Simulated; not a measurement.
C4H7, SMILES `[CH]1CCC1` radical. Total charge 0; spin multiplicity 2.

```xyz
11

C     1.0275    0.1524    0.4820
C    -0.3486    0.5790    0.8727
C    -0.8669   -0.1207   -0.4120
C     0.5843   -0.5467   -0.7602
H     1.9977    0.2856    0.9444
H    -0.5212    1.6618    0.9154
H    -0.7282    0.1597    1.8133
H    -1.3236    0.5531   -1.1375
H    -1.5513   -0.9500   -0.2314
H     0.7554   -1.6306   -0.7836
H     0.9748   -0.1434   -1.7031
```

List the harmonic frequencies (cm⁻¹, unscaled) at PBE0-D4/def2-TZVP. (Best estimate.)

The program gave: 59, 279, 739, 742, 794, 926, 930, 987, 1002, 1006, 1063, 1185, 1217, 1220, 1248, 1287, 1323, 1447, 1454, 1489, 3007, 3010, 3031, 3036, 3088, 3141, 3209.

Is this a minimum?

Yes, all 27 modes are real.

Give the ideal-gas thermochemistry at 298.15 K and 1 bar (rigid rotor, harmonic oscillator; point group C2v, symmetry number 2).

Zero-point energy 250.7 kJ/mol; H(298) − E = 265.6 kJ/mol; entropy 288.9 J/(mol·K), of which translation 158.9, rotation 92.3, vibration 31.9, electronic 5.8; G(298) − E = 179.5 kJ/mol. Modes under 100 cm⁻¹ are hindered rotations or soft bends, so the harmonic entropy is rough.

And at 400, 500, 600, 800 and 1000 K?


```json
{"T (K)": "400", "H − E (kJ/mol)": "274.3", "S (J/mol/K)": "313.8", "G − E (kJ/mol)": "148.8"}
{"T (K)": "500", "H − E (kJ/mol)": "285.2", "S (J/mol/K)": "338.0", "G − E (kJ/mol)": "116.2"}
{"T (K)": "600", "H − E (kJ/mol)": "298.0", "S (J/mol/K)": "361.4", "G − E (kJ/mol)": "81.2"}
{"T (K)": "800", "H − E (kJ/mol)": "328.4", "S (J/mol/K)": "404.9", "G − E (kJ/mol)": "4.5"}
{"T (K)": "1000", "H − E (kJ/mol)": "363.4", "S (J/mol/K)": "443.8", "G − E (kJ/mol)": "-80.5"}
```

Rotational constants (cm⁻¹)?

0.4018, 0.3672, 0.2149.

Wall times of runs on this molecule (11 atoms): PBE0-D4/def2-TZVP relaxation, 22 s; PBE0-D4/def2-TZVP vibrational analysis, 2.1 min. They ran on 4 threads of Arm Neoverse V1. The hosts were shared, so the times are rough. The program was a development build.
